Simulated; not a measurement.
A run for the program: R-B3LYP/def2-TZVPPD on C2H6 (SMILES CC) with ghost functions, monomers drawn apart or pushed together. Files ending in .json are basis or fitting sets from the Basis Set Exchange.

Input:
```yaml
crystal:
  periodic: [false, false, false]
  atoms:
    - {symbol: C, position_ang: [0.48274902, -0.45229679, 0.01903386]}
    - {symbol: C, position_ang: [-0.47432861, 0.71276605, -0.21509421]}
    - {symbol: H, position_ang: [1.34259112, -0.14377591, 0.61751932]}
    - {symbol: H, position_ang: [0.86499419, -0.84923239, -0.92346482]}
    - {symbol: H, position_ang: [-0.01280644, -1.27240232, 0.54300507]}
    - {symbol: H, position_ang: [-0.85535501, 1.10884613, 0.72792244]}
    - {symbol: H, position_ang: [-1.33329469, 0.40541294, -0.81471308]}
    - {symbol: H, position_ang: [0.02019025, 1.53199646, -0.74057904]}
basis:
  gaussian:
    orbitals: def2-TZVPPD.json
    ghost_atoms:
      - {symbol: Se, position_ang: [-0.01136128, -0.12945223, 3.27231697]}
      - {symbol: H, position_ang: [0.07370459, -0.30767060, 4.72996695]}
      - {symbol: H, position_ang: [0.97719889, -1.19357499, 3.04786318]}
hamiltonian:
  xc: {name: B3LYP}
scf: {lower_state_search: off}
```

It printed:

```
WARN dft: RAYON_NUM_THREADS=1 ignored (pool sized by the plan → 1); use --threads N
Functional definition: B3LYP
these checks for a lower state are left out or cut short: stability, starts, cluster_reference, orbital_swaps, neighbouring_geometries, increment
integrals: 0.18 GiB planned
1221 factors; their error is unknown
mean field: 1.57 GiB planned
mean field evaluation 1: about -2165.0999 eV, gradient 5.9e1 eV
mean field evaluation 2: about -2159.2045 eV, gradient 7.4e1 eV
mean field evaluation 4: about -2173.2982 eV, gradient 8.2e-1 eV
mean field evaluation 8: about -2173.2741 eV, gradient 1.0e-2 eV
mean field -2173.27414709 eV, -79.8663518076 hartree, gradient 6.3e-6 eV, S^2 0.000000; 0 other end points of the search recorded, 0 dependent functions left out
reference -2173.27439118 eV, -79.8663607776 hartree; 9, 9 occupied and 258, 258 virtual orbitals, 1221 factors
Total energy: -2173.27439118 eV, -79.8663607776 hartree
Checks for a lower state left out: stability, starts, cluster_reference, orbital_swaps, neighbouring_geometries, increment
```

The run converged.

Cost: around 5 core-seconds (rough).
